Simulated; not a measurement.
in.yaml

```yaml
crystal:
  periodic: [false, false, false]
  atoms:
    - {symbol: Si, position_ang: [0.000000, 0.000000, 1.800935]}
    - {symbol: Al, position_ang: [0.000000, 0.000000, -0.103065]}
    - {symbol: H, position_ang: [0.000000, 0.000000, -1.697871]}
basis:
  gaussian: {orbitals: 6-31G, point_charges: [{charge: 1.00, position_ang: [2.905, 0.566, -0.001]}]}
hamiltonian: {xc: pbe0}
correlation: {active_space: {window: {electrons: 2, orbitals: 2}}}
scf: {omitted_lower_state_checks: [cluster_reference]}
```

```sh
$ dft run in.yaml --threads 1 --pin off --events-out ev --progress --plain --max-ram 2393MiB
```

Question: One thing in this input was set wrong on purpose, beside settings that are merely unusual. What is the gravest fault, and what does the program do?

Answer: Active space on a functional. How the run ends: refused.
```
Error: invalid value for `correlation.active_space`: it starts from restricted Hartree–Fock orbitals; set hamiltonian.xc: hf without magnetization.spin_polarized
```

Cost: the calculation behind this (3 atoms in its input) lasted 0.03 s of wall time on one thread of Arm Neoverse V1. The host was shared with other jobs. The program was a development build.
